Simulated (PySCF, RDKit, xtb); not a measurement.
Pair of molecules: NH3 (SMILES N) (first 4 atoms) with NH3 (SMILES N); geometry from B3LYP-D3(BJ)/def2-TZVP, rigid monomers moved along the line of their centres of mass till H2···N5 is 4.03 Å.
(charge 0, multiplicity 1):
```xyz
8

N     -0.20289    -0.03620     0.25073
H      0.01979     0.13166     1.23083
H      0.61316    -0.45502    -0.18130
H     -0.33971     0.86602    -0.19109
N     -0.05476     0.10601     5.25585
H     -0.87731    -0.48420     5.19892
H      0.64488    -0.39552     5.79082
H     -0.30787     0.93312     5.78412
```

Monomers are frozen at their geometry in the pair; levels with a basis set take the counterpoise correction. Rows marked so take none.

Rows in STO-3G carry no dispersion term and start afresh at each structure.

The values were computed with PySCF for STO-3G rows; RDKit for the force fields; xtb for the GFN methods. Each number belongs to the level named beside it.

Question: Predict the interaction energy from HF/STO-3G (no counterpoise).

Answer: -21 meV

Question: Give the interaction energy at the level MMFF94.

Answer: -27 meV

Question: Give the interaction energy at the level GFN1-xTB.

Answer: -10 meV
